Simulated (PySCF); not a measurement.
Gas-phase reaction: 6 C4H8 (1-butene) → C6H6 + 6 C3H7 (n-propyl)

Energies from PySCF (xtb for GFN2), thermal terms from the rigid-rotor harmonic-oscillator model, ideal gas at 1 bar. Table values come from the NASA 1993 polynomials. † marks an energy on the PBE0/def2-TZVP geometry and frequencies; other levels use their own. MP2 freezes the core. Open shells (unrestricted): C3H7 (n-propyl) (multiplicity 2); the rest are closed-shell singlets. GFN2 has no spin-polarisation term. For this reaction the table lies outside the span of B3LYP, M06-2X, MP2, r2SCAN, ωB97M-V, ωB97X-V in their largest bases here; which side is off was not settled. MP2 isn't extrapolated to the basis-set limit. The table's entry may be an old estimate for C3H7 (n-propyl) (not checked at source). Warning, point group unlike the PBE0 one: C3H7 (n-propyl) (GFN2-xTB).

| level | ΔH°(298 K), kJ |
|---|---|
| table | 689.1 |
| GFN2-xTB | 876.2 |
| HF/def2-TZVP† | ? |
| MP2/def2-SVP† | ? |
| PBE/def2-TZVP† | ? |
| PBE0/def2-TZVP | 575.2 |

**Question.** What belongs in the gaps?

**Answer.** 
- HF/def2-TZVP†, ΔH°(298 K), kJ: 336.1
- MP2/def2-SVP†, ΔH°(298 K), kJ: 647.0
- PBE/def2-TZVP†, ΔH°(298 K), kJ: 615.1
